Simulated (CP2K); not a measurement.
# BPH6 (SMILES [BH3-][PH3+]) at PM3

Aim: the vertical electron affinity of BPH6 at PM3, from 2 runs. 

The results are computed with CP2K 2026.2.

3 further runs of the same task are left out: 1 that didn't finish, 2 set aside as unsound or not needed.

## Step 1: The molecule

BPH6: 8 atoms, total charge 0, spin state singlet. SMILES: `[BH3-][PH3+]`. Geometry: relaxed at PBE0-D4/def2-TZVP.

Bond lengths: B1–P2 1.910 Å, B1–H3 1.209 Å, B1–H4 1.209 Å, B1–H5 1.209 Å, P2–H6 1.408 Å, P2–H7 1.409 Å, P2–H8 1.408 Å. Some angles: B1–P2–H6 118.0°, B1–P2–H7 118.1°, B1–P2–H8 118.0°, P2–B1–H3 103.8°, P2–B1–H4 103.8°, P2–B1–H5 103.8°, H6–P2–H7 99.7°, H6–P2–H8 99.7°, H7–P2–H8 99.7°, H3–B1–H4 114.5°.

## Step 2: The energy at PM3

mol.inp

```
&FORCE_EVAL
  METHOD QUICKSTEP
  &DFT
    CHARGE 0
    MULTIPLICITY 1
    ! Quickstep
    &QS
      METHOD PM3
      EPS_DEFAULT 1.0E-10
      &SE
        &COULOMB
          CUTOFF [angstrom] 50
          RC_RANGE [angstrom] 0
        &END COULOMB
        &EXCHANGE
          CUTOFF [angstrom] 50
          RC_RANGE [angstrom] 0
        &END EXCHANGE
      &END SE
    &END QS
    ! cluster boundary conditions
    &POISSON
      PERIODIC NONE
      POISSON_SOLVER ANALYTIC
    &END POISSON
    ! self-consistent field
    &SCF
      SCF_GUESS ATOMIC
      EPS_SCF 1.0E-07
      MAX_SCF 100
      &DIAGONALIZATION
        ALGORITHM STANDARD
      &END DIAGONALIZATION
      &MIXING
        METHOD DIRECT_P_MIXING
        ALPHA 0.4
      &END MIXING
    &END SCF
    ! extra output
    &PRINT
      &MOMENTS
        PERIODIC F
        REFERENCE COM
        MAX_MOMENT 1
      &END MOMENTS
      &MO ON
        ENERGIES T
        OCCUPATION_NUMBERS T
        NDIGITS 6
        &EACH
          QS_SCF 0
        &END EACH
        ADD_LAST NUMERIC
      &END MO
      &HIRSHFELD OFF
      &END HIRSHFELD
    &END PRINT
  &END DFT
  &SUBSYS
    ! vacuum box
    &CELL
      ABC [angstrom] 13.5 12.6 13.3
      PERIODIC NONE
    &END CELL
    &COORD
      SCALED T
      B    0.45400370   0.52164286   0.42786466
      P    0.52733704   0.48919841   0.54678947
      H    0.36975926   0.53084127   0.45748120
      H    0.46795185   0.44565873   0.37418045
      H    0.49108519   0.60315079   0.39809774
      H    0.52621852   0.56358730   0.62581955
      H    0.63024074   0.47342857   0.53772180
      H    0.50180370   0.39684921   0.60054135
    &END COORD
  &END SUBSYS
&END FORCE_EVAL
&GLOBAL
  PROJECT_NAME mol
  RUN_TYPE ENERGY
  PRINT_LEVEL MEDIUM
&END GLOBAL
```

Started as:

```
$ OMP_NUM_THREADS=1 cp2k.psmp -i mol.inp -o mol.out
```

Standard output:

```text
CP2K| version string:                                       CP2K version 2026.2
[...]
 GLOBAL| Method name                                                        CP2K
[...]
 GLOBAL| Run type                                                         ENERGY
[...]
                             - Atoms:                                          8
[...]
                             - Spherical basis functions:                     14
[...]
 Number of electrons:                                                         14
[...]
     1 P_Mix/Diag. 0.40E+00    0.0     0.91347545        -6.8392849055 -6.84E+00
[...]
    22 DIIS/Diag.  0.41E-07    0.0     0.00000003        -9.9617664947 -3.55E-15
  *** SCF run converged in    22 steps ***
  Core-core repulsion energy [eV]:                            471.13978053584282
  Core Hamiltonian energy [eV]:                              -351.54136929631738
  Two-electron integral energy [eV]:                         -781.34372643207166
  Electronic energy [eV]:                                    -742.21323251235322
  Total energy [eV]:                                         -271.07345197651046
  Atomic reference energy [eV]:                               271.22660485722520
  Heat of formation [kcal/mol]:                                 3.53178961113807
[...]
 SE_DIPOLE| Moment [Debye]         -2.28789624       0.94471050      -3.65504829
 SE_DIPOLE| Derivative [a.u.]       0.00000000       0.00000000       0.00000000
 ENERGY| Total FORCE_EVAL ( QS ) energy [hartree]             -9.961766494694395
[...]
```

It took 0.28 s on 1 thread of Arm Neoverse V1, shared host.

## Step 3: The doublet anion, same level

run.inp

```
&GLOBAL
    PROJECT_NAME run
    RUN_TYPE ENERGY
    PRINT_LEVEL MEDIUM
&END GLOBAL

&FORCE_EVAL
    METHOD QUICKSTEP
    &DFT
        CHARGE -1
        MULTIPLICITY 2
        UNRESTRICTED_KOHN_SHAM T
        # Quickstep
        &QS
            METHOD PM3
            EPS_DEFAULT 1.0E-10
            &SE
                &COULOMB
                    CUTOFF [angstrom] 50
                    RC_RANGE [angstrom] 0
                &END COULOMB
                &EXCHANGE
                    CUTOFF [angstrom] 50
                    RC_RANGE [angstrom] 0
                &END EXCHANGE
            &END SE
        &END QS
        # isolated system
        &POISSON
            PERIODIC NONE
            POISSON_SOLVER ANALYTIC
        &END POISSON
        &SCF
            SCF_GUESS ATOMIC
            EPS_SCF 1.0E-07
            MAX_SCF 40
            &OT
                MINIMIZER CG
                PRECONDITIONER FULL_SINGLE_INVERSE
            &END OT
            &OUTER_SCF
                EPS_SCF 1.0E-07
                MAX_SCF 10
            &END OUTER_SCF
        &END SCF
        &PRINT
            &MOMENTS
                PERIODIC F
                REFERENCE COM
                MAX_MOMENT 1
            &END MOMENTS
            &MO_CUBES
                NLUMO 3
                NHOMO -1
                WRITE_CUBE F
            &END MO_CUBES
            &HIRSHFELD OFF
            &END HIRSHFELD
        &END PRINT
    &END DFT
    # structure
    &SUBSYS
        &CELL
            ABC 13.5 12.6 13.3
            PERIODIC NONE
        &END CELL
        &COORD
            SCALED T
            B    0.45400370   0.52164286   0.42786466
            P    0.52733704   0.48919841   0.54678947
            H    0.36975926   0.53084127   0.45748120
            H    0.46795185   0.44565873   0.37418045
            H    0.49108519   0.60315079   0.39809774
            H    0.52621852   0.56358730   0.62581955
            H    0.63024074   0.47342857   0.53772180
            H    0.50180370   0.39684921   0.60054135
        &END COORD
    &END SUBSYS
&END FORCE_EVAL
```

Started as:

```
$ OMP_NUM_THREADS=1 cp2k.psmp run.inp > run.out
```

Standard output:

```text
CP2K| version string:                                       CP2K version 2026.2
[...]
 GLOBAL| Method name                                                        CP2K
[...]
 GLOBAL| Run type                                                         ENERGY
[...]
                             - Atoms:                                          8
[...]
                             - Spherical basis functions:                     14
[...]
 Number of electrons:                                                          8
[...]
     1 OT CG       0.80E-01    0.0     0.17003119        -7.5982181607 -7.60E+00
[...]
    18 OT CG       0.45E+00    0.0     0.00000009        -9.9524842539 -8.08E-13
  *** SCF run converged in    18 steps ***
  Core-core repulsion energy [eV]:                            471.13978053584282
  Core Hamiltonian energy [eV]:                              -376.90471970068478
  Two-electron integral energy [eV]:                         -730.11186039109919
  Electronic energy [eV]:                                    -741.96064989623437
  Total energy [eV]:                                         -270.82086936039150
  Atomic reference energy [eV]:                               271.22660485722520
  Heat of formation [kcal/mol]:                                 9.35648357314419
[...]
 SE_DIPOLE| Moment [Debye]         -1.27875437       0.52418861      -2.06199436
 SE_DIPOLE| Derivative [a.u.]       0.00000000       0.00000000       0.00000000
 *** WARNING in qs_scf_post_se.F:140 :: Printing of MO cube files not ***
 *** implemented for Semi-Empirical method.                           ***
 ENERGY| Total FORCE_EVAL ( QS ) energy [hartree]             -9.952484253943597
[...]
```

Run time: 2.1 s. Hardware: 1 thread of Arm Neoverse V1, shared host.

## Step 4: Summary of results

Level: PM3.

| quantity | value |
| --- | --- |
| singlet BPH6: total energy | -9.96177 Eh |
| singlet BPH6: dipole moment | 4.41 D |
| singlet BPH6: HOMO energy | -9.75 eV |
| singlet BPH6: heat of formation | 3.5 kcal/mol |
| doublet anion: total energy | -9.95248 Eh |
| doublet anion: heat of formation | 9.4 kcal/mol |
| vertical electron affinity (to the doublet anion) | -0.253 eV |

The anion lies 0.25 eV (5.8 kcal/mol) above the neutral: the electron isn't bound at this level.
